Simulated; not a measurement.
Geometry (Å), basis def2-TZVPD:
```xyz
6

C      0.00460    -0.00250     0.33488
C      0.02159    -0.01173     1.57234
C     -0.01550     0.00842    -1.12938
H     -0.01787     1.02669    -1.54815
H      0.85593    -0.49887    -1.57152
H     -0.90213    -0.49301    -1.54735
```

Output of a run of the program:

```
Functional definition: wB97M-V
integrals: 0.05 GiB planned
675 factors; their error is unknown
integrals: 0.08 GiB planned
249 factors; integrals over basis functions are off by at most 5.0e-5 eV
mean field: 0.56 GiB planned
mean field evaluation 1: about -3154.2676 eV, gradient 3.1e1 eV
mean field evaluation 2: about -3154.1747 eV, gradient 3.4e1 eV
mean field evaluation 4: about -3157.1165 eV, gradient 2.0e0 eV
mean field evaluation 8: about -3157.1328 eV, gradient 1.3e-1 eV
mean field evaluation 16: about -3157.1228 eV, gradient 1.1e-4 eV
mean field -3157.12279384 eV, -116.0221226988 hartree, gradient 3.2e-5 eV, S^2 0.000000; 0 other end points of the search recorded, 0 dependent functions left out
the calculation of the forces begins
reference -3157.12284105 eV, -116.0221244338 hartree; 11, 11 occupied and 127, 127 virtual orbitals, 675 factors
Total energy: -3157.12284105 eV, -116.0221244338 hartree
Atom 0 at     0.004597    -0.002498     0.334879 Å, force     0.005940    -0.003234     0.432678 eV/Å
Atom 1 at     0.021585    -0.011727     1.572340 Å, force    -0.004447     0.002428    -0.323940 eV/Å
Atom 2 at    -0.015504     0.008423    -1.129383 Å, force    -0.004350     0.002296    -0.316864 eV/Å
Atom 3 at    -0.017869     1.026687    -1.548151 Å, force     0.000693    -0.076044     0.068812 eV/Å
Atom 4 at     0.855930    -0.498871    -1.571524 Å, force    -0.064337     0.037495     0.070557 eV/Å
Atom 5 at    -0.902131    -0.493009    -1.547345 Å, force     0.066502     0.037059     0.068757 eV/Å
Dipole moment:    -0.020616     0.011199    -1.501707 e Å
```

Task: Write an input that produces this run.

Result: This is not unique; one that fits is 
Input:
```yaml
crystal:
  periodic: [false, false, false]
  atoms:
    - {symbol: C, position_ang: [0.00459725, -0.00249754, 0.33487939]}
    - {symbol: C, position_ang: [0.02158522, -0.01172655, 1.57233990]}
    - {symbol: C, position_ang: [-0.01550427, 0.00842296, -1.12938267]}
    - {symbol: H, position_ang: [-0.01786863, 1.02668686, -1.54815061]}
    - {symbol: H, position_ang: [0.85593006, -0.49887077, -1.57152384]}
    - {symbol: H, position_ang: [-0.90213069, -0.49300933, -1.54734531]}
basis:
  gaussian:
    orbitals: def2-TZVPD
hamiltonian:
  xc: {name: wB97M-V}
total_charge: -1
output: {forces: true}
```
